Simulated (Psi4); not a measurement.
# C2H3NO (Nitrosoethylene): r2SCAN/6-31G(d) (spherical functions, sweep point 4)

Aim: the energy change on altering one bond length of C2H3NO (Nitrosoethylene) at r2SCAN/6-31G* (spherical functions, sweep point 4), from 2 runs. 

The results are computed with Psi4 1.11.

**1. Starting point**

C2H3NO has 7 atoms, charge 0, and is taken as a singlet. As SMILES, `C=CN=O`. Geometry: relaxed at PBE0-D4/def2-TZVP. This is one conformer, not always the lowest.

Bond lengths: C1–C2 1.328 Å, C2–N3 1.420 Å, N3–O4 1.204 Å, C1–H5 1.082 Å, C1–H6 1.084 Å, C2–H7 1.088 Å. Angles: C1–C2–N3 116.9°, C2–N3–O4 113.9°, C1–C2–H7 125.8°, N3–C2–H7 117.3°, C2–C1–H5 122.0°, C2–C1–H6 119.3°, H5–C1–H6 118.6°.

**2. The energy at r2SCAN/6-31G(d) (spherical functions, sweep point 4)**

The input, c2h3no.inp:

```
memory 1600 MB

molecule {
  0 1
  C      0.15467408     1.88415143    -0.73096496
  C     -0.18018539    -0.19675828     0.63264251
  N      0.25826887    -2.53998088    -0.59885421
  O     -0.07515441    -4.35523290     0.73183424
  H     -0.13568234     3.75214571     0.05038010
  H      0.73697429     1.71846025    -2.68874012
  H     -0.75891401    -0.26278531     2.60370245
  units au
  symmetry c1
}

set globals {
  basis 6-31G*
  puream true
  scf_type pk
  dft_radial_points 99
  dft_spherical_points 590
}

result, w = energy("r2scan", return_wfn=True)
```

The run is started by

```sh
$ psi4 c2h3no.inp c2h3no.out -n 1
```

c2h3no.out:

```text
[...]
  Running in c1 symmetry.
[...]
  Nuclear repulsion =  105.234272968232332
[...]
  Multiplicity = 1
[...]
  Nalpha       = 15
  Nbeta        = 15
[...]
    Number of basis functions: 62
[...]
   @RKS iter   1:  -207.59752144019956   -2.94191e-01   8.76510e-03 DIIS/ADIIS
[...]
   @RKS iter   9:  -207.75604828526460   -1.09758e-08   4.88575e-07 DIIS
[...]
    Orbital Energies [Eh]
    ---------------------
    Doubly Occupied:
       1A    -19.014388     2A    -14.276628     3A    -10.085642
       4A    -10.083647     5A     -1.117889     6A     -0.803472
       7A     -0.667293     8A     -0.547509     9A     -0.477866
      10A     -0.447226    11A     -0.426532    12A     -0.390260
      13A     -0.357769    14A     -0.286043    15A     -0.178658
[...]
  @RKS Final Energy:  -207.75604828526460
   => Energetics <=
    Nuclear Repulsion Energy =            105.2342729682323323
    One-Electron Energy =                -489.9150529268728178
    Two-Electron Energy =                 204.1778428493438753
    DFT Exchange-Correlation Energy =     -27.2531111759680087
    Empirical Dispersion Energy =           0.0000000000000000
    VV10 Nonlocal Energy =                  0.0000000000000000
    Total Energy =                       -207.7560482852645976
[...]
 Multipole Moments:
 ------------------------------------------------------------------------------------
     Multipole            Electronic (a.u.)      Nuclear  (a.u.)        Total (a.u.)
 ------------------------------------------------------------------------------------
 L = 1.  Multiply by 2.5417464519 to convert [e a0] to [Debye]
 Dipole X            :          0.0587955           -0.1296982           -0.0709028
 Dipole Y            :         -3.4175817            4.6587747            1.2411930
 Dipole Z            :          0.1742062           -0.0693904            0.1048159
 Magnitude           :                                                    1.2476272
[...]
```

Run time: 21 s. Hardware: 1 thread of Intel Xeon at 2.70GHz, shared host; peak memory 1 GiB.

**3. The distorted shape, same level**

The input, c2h3no.dat:

```
memory 1600 mb

molecule {
  C      0.29985985     0.95011083    -1.12165639
  C     -0.03499962    -1.13079888     0.24195108
  N      0.40345464    -3.47402148    -0.98954564
  O      0.07003136    -5.28927350     0.34114281
  H     -0.13568234     3.75214571     0.05038010
  H      0.88216006     0.78441965    -3.07943155
  H     -0.61372824    -1.19682592     2.21301102
  units bohr
  symmetry c1
}

set {
  basis 6-31G*
  puream true
  scf_type pk
  dft_radial_points 99
  dft_spherical_points 590
}

result, w = energy('r2scan', return_wfn=True)
```

The run is started by

```sh
$ psi4 c2h3no.dat c2h3no.out -n 1
```

c2h3no.out:

```text
[...]
  Running in c1 symmetry.
[...]
  Nuclear repulsion =  103.651322986512383
[...]
  Multiplicity = 1
[...]
  Nalpha       = 15
  Nbeta        = 15
[...]
    Number of basis functions: 62
[...]
   @RKS iter   1:  -207.48274717407327   -3.24572e-01   9.21902e-03 ADIIS/DIIS
[...]
   @RKS iter  10:  -207.67788251412395   -1.04329e-08   1.19492e-07 DIIS
[...]
    Orbital Energies [Eh]
    ---------------------
    Doubly Occupied:
       1A    -19.020174     2A    -14.283186     3A    -10.124386
       4A    -10.090813     5A     -1.123541     6A     -0.806917
       7A     -0.656197     8A     -0.548597     9A     -0.471869
      10A     -0.438819    11A     -0.431604    12A     -0.363070
      13A     -0.340206    14A     -0.289688    15A     -0.184138
[...]
  @RKS Final Energy:  -207.67788251412395
   => Energetics <=
    Nuclear Repulsion Energy =            103.6513229865123833
    One-Electron Energy =                -486.6576109871610356
    Two-Electron Energy =                 202.4407511742081738
    DFT Exchange-Correlation Energy =     -27.1123456876835007
    Empirical Dispersion Energy =           0.0000000000000000
    VV10 Nonlocal Energy =                  0.0000000000000000
    Total Energy =                       -207.6778825141239508
[...]
 Multipole Moments:
 ------------------------------------------------------------------------------------
     Multipole            Electronic (a.u.)      Nuclear  (a.u.)        Total (a.u.)
 ------------------------------------------------------------------------------------
 L = 1.  Multiply by 2.5417464519 to convert [e a0] to [Debye]
 Dipole X            :          0.1387389           -0.1979015           -0.0591626
 Dipole Y            :         -4.0063017            5.0975547            1.0912530
 Dipole Z            :         -0.0327758            0.1141430            0.0813671
 Magnitude           :                                                    1.0958804
[...]
```

Run time: 24 s. Hardware: 1 thread of Intel Xeon at 2.70GHz, shared host; peak memory 1 GiB.

**4. Outcome**

At r2SCAN/6-31G* (spherical functions, sweep point 4):

| quantity | value |
| --- | --- |
| first shape: total energy | -207.75605 Eh |
| first shape: dipole moment | 3.17 D |
| first shape: HOMO energy | -4.86 eV |
| first shape: LUMO energy | -3.47 eV |
| first shape: HOMO–LUMO gap | 1.39 eV |
| distorted shape: total energy | -207.67788 Eh |
| distorted shape: dipole moment | 2.79 D |
| distorted shape: HOMO energy | -5.01 eV |
| distorted shape: LUMO energy | -3.58 eV |
| distorted shape: HOMO–LUMO gap | 1.43 eV |
| energy change with the C1–H5 bond stretched from 1.082 to 1.624 Å | 2.127 eV |

What this shows: One bond (distorted shape) is far stretched, which a spin-restricted single reference describes badly; a broken-symmetry solution may lie lower. With the C1–H5 bond stretched from 1.082 to 1.624 Å the energy rises by 2.13 eV (49 kcal/mol). The first shape isn't relaxed at this level, so the change isn't measured from a minimum. A restricted reference can't describe the breaking bond well at this length.
